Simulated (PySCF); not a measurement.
C4H8, SMILES C1CCC1. Atoms are numbered in the order given.

```xyz
12

C      0.7599     0.7599     0.1286
C      0.7599    -0.7599    -0.1286
C     -0.7599    -0.7599     0.1286
C     -0.7599     0.7599    -0.1286
H      0.9900     0.9900     1.1808
H      1.3945     1.3945    -0.5089
H      0.9900    -0.9900    -1.1808
H      1.3945    -1.3945     0.5089
H     -1.3945    -1.3945    -0.5089
H     -0.9900    -0.9900     1.1808
H     -0.9900     0.9900    -1.1808
H     -1.3945     1.3945     0.5089
```

Geometry optimised at PBE0-D3(BJ)/def2-SVP.

Calculation: PBE/def2-TZVP (PySCF).

ESP charges are fitted to the potential on shells at 1.4 to 2.0 van der Waals radii. Atomic charges (e):

| atom | meta-Löwdin | ESP fit | Löwdin | IAO | Mulliken |
|---|---|---|---|---|---|
| C1 | ? | -0.07 | -0.25 | -0.27 | -0.18 |
| C2 | ? | -0.07 | -0.25 | -0.27 | -0.18 |
| C3 | ? | -0.07 | -0.25 | -0.27 | -0.18 |
| C4 | ? | -0.07 | -0.25 | -0.27 | -0.18 |
| H5 | ? | 0.05 | 0.13 | 0.14 | 0.08 |
| H6 | ? | 0.01 | 0.12 | 0.13 | 0.09 |
| H7 | ? | 0.05 | 0.13 | 0.14 | 0.08 |
| H8 | ? | 0.01 | 0.12 | 0.13 | 0.09 |
| H9 | ? | 0.01 | 0.12 | 0.13 | 0.09 |
| H10 | ? | 0.05 | 0.13 | 0.14 | 0.08 |
| H11 | ? | 0.05 | 0.13 | 0.14 | 0.08 |
| H12 | ? | 0.01 | 0.12 | 0.13 | 0.09 |

### Question
Fill in the missing entries. (The exact figures need the calculation; the answer reports its results.)

### Answer

- C1, meta-Löwdin: -0.21
- C2, meta-Löwdin: -0.21
- C3, meta-Löwdin: -0.21
- C4, meta-Löwdin: -0.21
- H5, meta-Löwdin: 0.11
- H6, meta-Löwdin: 0.10
- H7, meta-Löwdin: 0.11
- H8, meta-Löwdin: 0.10
- H9, meta-Löwdin: 0.10
- H10, meta-Löwdin: 0.11
- H11, meta-Löwdin: 0.11
- H12, meta-Löwdin: 0.10

### Question
Give the Mayer and Wiberg (Löwdin basis) orders of the bonds. (Estimate from the structure and the level; the computed values follow.)

### Answer

```json
[
 {"bond": "C1–C2", "Mayer": "1.04", "Wiberg": "1.19"},
 {"bond": "C2–C3", "Mayer": "1.04", "Wiberg": "1.19"},
 {"bond": "C1–C4", "Mayer": "1.04", "Wiberg": "1.19"},
 {"bond": "C3–C4", "Mayer": "1.04", "Wiberg": "1.19"},
 {"bond": "C1–H5", "Mayer": "0.94", "Wiberg": "0.86"},
 {"bond": "C1–H6", "Mayer": "0.95", "Wiberg": "0.88"},
 {"bond": "C2–H7", "Mayer": "0.94", "Wiberg": "0.86"},
 {"bond": "C2–H8", "Mayer": "0.95", "Wiberg": "0.88"},
 {"bond": "C3–H9", "Mayer": "0.95", "Wiberg": "0.88"},
 {"bond": "C3–H10", "Mayer": "0.94", "Wiberg": "0.86"},
 {"bond": "C4–H11", "Mayer": "0.94", "Wiberg": "0.86"},
 {"bond": "C4–H12", "Mayer": "0.95", "Wiberg": "0.88"}
]
```
